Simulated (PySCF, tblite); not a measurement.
# C2H5N: diradical character, part 4 of 4

tblite 0.8.0 and PySCF 2.14.0. Atoms count from 0.

## (17) Diradical character: CASSCF and SC-NEVPT2/x2c-SVPall, X2C (2,2), geometry of multiplicity 1

What the job is given:

```
{"job": {"kind": "cas", "basis": "x2c-SVPall", "active": "natural", "max": 8, "thr": 0.006, "orbitals": "high", "x2c": true}, "charge": 0, "high_spin_multiplicity": 3}
C     -0.191508     0.602752     0.589613
C      0.994190    -0.128054     0.063208
N     -1.288554     0.245519    -0.017410
H      0.796014    -0.864504    -0.750064
H      1.732045     0.608070    -0.296782
H      1.494039    -0.646303     0.898155
H     -1.337114    -0.459469    -0.770976
H     -2.180997     0.660814     0.235226
```

Level: CASSCF and SC-NEVPT2/x2c-SVPall spin states, scalar X2C, gas phase.

Output:

```text
start orbitals: natural orbitals of the high-spin HF determinant (converged)
active space: 2 electrons in 2 orbitals, 11 closed; orbitals optimised for multiplicities 3
macro   0  E = -132.9181931302  dE =  0.000e+00  |g| = 1.997e-02
macro   1  E = -132.9182993584  dE = -1.062e-04  |g| = 8.474e-03
macro   2  E = -132.9183173124  dE = -1.795e-05  |g| = 2.622e-03
macro   3  E = -132.9183188141  dE = -1.502e-06  |g| = 1.175e-03
macro   4  E = -132.9183191380  dE = -3.239e-07  |g| = 3.483e-04
macro   5  E = -132.9183191597  dE = -2.172e-08  |g| = 1.663e-04
CASSCF converged, mean energy = -132.9183191597
2S+1 = 3  root 0  E(CAS) = -132.91831916  E(NEVPT2) = -133.32551692  occupations 1.000 1.000
2S+1 = 1  root 0  E(CAS) = -132.97433836  E(NEVPT2) = -133.41123426  occupations 1.959 0.041
2S+1 = 1  root 1  E(CAS) = -132.81686222  E(NEVPT2) = -133.25656369  occupations 1.001 0.999
2S+1 = 1  root 2  E(CAS) = -132.61617689  E(NEVPT2) = -133.06373095  occupations 1.959 0.041
D(spin-spin) = 0.6686 cm-1, E/D = 0.203
D(spin-orbit) = -0.0053 cm-1, D(total) = 0.6634 cm-1, E/D = 0.204
```

Wall time 0.8 s (1 thread of Arm Neoverse V2, shared host); peak memory 0.44 GiB.

J and the spin gap of this run are not to be taken as properties: the orbitals were optimised for multiplicity 3 alone, so the other state lies too high.

## (18) Diradical character: BP86/3-21G, geometry of multiplicity 1

Settings changed since step 17:

```diff
@@ -1,2 +1,2 @@
-{"job": {"kind": "cas", "basis": "x2c-SVPall", "active": "natural", "max": 8, "thr": 0.006, "orbitals": "high", "x2c": true}, "charge": 0, "high_spin_multiplicity": 3}
+{"job": {"kind": "bs", "xc": "BP86", "basis": "3-21G", "rks": true, "grid": 1, "x2c": false}, "charge": 0, "high_spin_multiplicity": 3}
 C     -0.191508     0.602752     0.589613
```

Level: BP86/3-21G high-spin, broken-symmetry and restricted single points, gas phase.

Output:

```text
high-spin state, multiplicity 3
final grid: 27840 points
cycle   1  E = -133.0230876029  dE =  2.196e-01  |g| = 2.601e-01  |ddm| = 1.977e+00
cycle   2  E = -133.0047271702  dE =  1.836e-02  |g| = 3.389e-01  |ddm| = 6.242e-01
cycle   3  E = -133.0606904626  dE = -5.596e-02  |g| = 2.795e-02  |ddm| = 3.403e-01
cycle   4  E = -133.0609560606  dE = -2.656e-04  |g| = 1.930e-02  |ddm| = 5.750e-02
cycle   5  E = -133.0611475717  dE = -1.915e-04  |g| = 3.886e-03  |ddm| = 2.003e-02
cycle   6  E = -133.0611548007  dE = -7.229e-06  |g| = 1.681e-03  |ddm| = 5.342e-03
cycle   7  E = -133.0611561204  dE = -1.320e-06  |g| = 4.610e-04  |ddm| = 2.475e-03
cycle   8  E = -133.0611562532  dE = -1.328e-07  |g| = 5.835e-05  |ddm| = 8.369e-04
cycle   9  E = -133.0611562563  dE = -3.054e-09  |g| = 1.312e-05  |ddm| = 1.167e-04
converged SCF energy = -133.0611562563

broken-symmetry state, M_S = 0, start: spins of the second site flipped
final grid: 27840 points
cycle   1  E = -133.1385298623  dE = -9.695e-02  |g| = 1.569e-01  |ddm| = 1.178e+00
cycle   2  E = -133.1030069156  dE =  3.552e-02  |g| = 3.301e-01  |ddm| = 6.776e-01
cycle   3  E = -133.1546305383  dE = -5.162e-02  |g| = 1.327e-02  |ddm| = 3.690e-01
cycle   4  E = -133.1551735822  dE = -5.430e-04  |g| = 8.402e-03  |ddm| = 7.568e-02
cycle   5  E = -133.1553321718  dE = -1.586e-04  |g| = 4.737e-03  |ddm| = 3.478e-02
cycle   6  E = -133.1554505272  dE = -1.184e-04  |g| = 1.588e-03  |ddm| = 5.389e-02
cycle   7  E = -133.1554568358  dE = -6.309e-06  |g| = 8.237e-04  |ddm| = 1.337e-02
cycle   8  E = -133.1554572049  dE = -3.691e-07  |g| = 1.804e-04  |ddm| = 2.181e-03
cycle   9  E = -133.1554572209  dE = -1.601e-08  |g| = 2.255e-05  |ddm| = 3.266e-04
cycle  10  E = -133.1554572212  dE = -3.466e-10  |g| = 8.505e-06  |ddm| = 8.234e-05
converged SCF energy = -133.1554572212

<S^2> high spin = 2.0031, broken symmetry = 0.0000
E(HS) - E(BS) = 20696.67 cm-1
J_noodleman = -20696.67 cm-1
J_unprojected = -10348.33 cm-1
J_yamaguchi = -10332.48 cm-1

restricted closed-shell singlet
final grid: 27840 points
cycle   1  E = -133.1203282201  dE =  2.129e-02  |g| = 3.781e-01  |ddm| = 1.073e+00
cycle   2  E = -132.9054007871  dE =  2.149e-01  |g| = 1.014e+00  |ddm| = 1.315e+00
cycle   3  E = -133.1552199674  dE = -2.498e-01  |g| = 2.447e-02  |ddm| = 8.545e-01
cycle   4  E = -133.1553186885  dE = -9.872e-05  |g| = 2.219e-02  |ddm| = 1.161e-01
cycle   5  E = -133.1554538627  dE = -1.352e-04  |g| = 3.528e-03  |ddm| = 3.935e-02
cycle   6  E = -133.1554571056  dE = -3.243e-06  |g| = 6.168e-04  |ddm| = 4.649e-03
cycle   7  E = -133.1554572079  dE = -1.023e-07  |g| = 2.350e-04  |ddm| = 1.100e-03
cycle   8  E = -133.1554572212  dE = -1.331e-08  |g| = 2.059e-05  |ddm| = 2.685e-04
cycle   9  E = -133.1554572213  dE = -1.385e-10  |g| = 4.067e-06  |ddm| = 3.959e-05
converged SCF energy = -133.1554572213
```

Run time: 2 s. Hardware: 1 thread of Arm Neoverse V2, shared host; peak memory 0.44 GiB.

The broken-symmetry state collapsed to a closed shell, so its J has no meaning.

J and the spin gap of this run are not to be taken as properties: the basis is very small.

Key values:

```
                   quantity           value
closed shell less high spin  -59.2 kcal/mol
```

## (19) Spin gaps side by side

J for H = −2J S1·S2; the gap is low spin less high spin (projected; unprojected where the broken-symmetry state collapsed; or NEVPT2):

```
step                                 level                    geometry  J (cm⁻¹)  gap (kcal/mol)   time
   5  CASSCF and SC-NEVPT2/def2-TZVP (2,2)  geometry of multiplicity 3      4462            25.5    3 s
   7                          HF/def2-TZVP  geometry of multiplicity 3      5799            33.5  2.1 s
   8                        BP86/def2-TZVP  geometry of multiplicity 3      3247            18.6   31 s
   9                        TPSS/def2-TZVP  geometry of multiplicity 3      3768            21.6   82 s
  12  CASSCF and SC-NEVPT2/def2-TZVP (2,2)  geometry of multiplicity 1         –           -57.6  3.2 s
  14                          HF/def2-TZVP  geometry of multiplicity 1         –           -39.2  1.9 s
  15                        BP86/def2-TZVP  geometry of multiplicity 1         –           -58.6  8.6 s
  16                        TPSS/def2-TZVP  geometry of multiplicity 1         –           -56.3   26 s
```

CASSCF times leave out a start SCF that an earlier step had already made.

## (20) What came out

The summary covers parts 1 to 4.

| quantity | value |
| --- | --- |
| J (CASSCF) (step 5, CASSCF and SC-NEVPT2/def2-TZVP (2,2), geometry of multiplicity 3) | 4858 cm⁻¹ |
| J (NEVPT2) (step 5, CASSCF and SC-NEVPT2/def2-TZVP (2,2), geometry of multiplicity 3) | 4462 cm⁻¹ |
| low less high spin (NEVPT2) (step 5, CASSCF and SC-NEVPT2/def2-TZVP (2,2), geometry of multiplicity 3) | 25.5 kcal/mol |
| diradical index y0 (step 5, CASSCF and SC-NEVPT2/def2-TZVP (2,2), geometry of multiplicity 3) | 0.42 |
| J (geometry of multiplicity 3) | 3247 (BP86/def2-TZVP) to 5799 cm⁻¹ (HF/def2-TZVP) |
| relaxed multiplicity 1 less 3 (PBE0-D3(BJ)/def2-SVP, unprojected, ⟨S²⟩ 0.00 and 2.01) | -32.8 kcal/mol |

What this shows: Step 6 is set aside for J and the spin gap: the orbitals were optimised for multiplicity 3 alone, so the other state lies too high. Step 11 is set aside for J and the spin gap: the basis is very small. The spin gap (geometry of multiplicity 3) runs from 18.6 to 33.5 kcal/mol over the levels; with a spread this wide they need not describe the same pair of states. The levels (geometry of multiplicity 3) with a meaningful J put the high-spin state lower (ferromagnetic coupling), from 3247 to 5799 cm⁻¹. In step 12 y0 is under 0.15: in the low-spin state the magnetic electrons pair up in one orbital, so J is a formal number and only the gap is given.
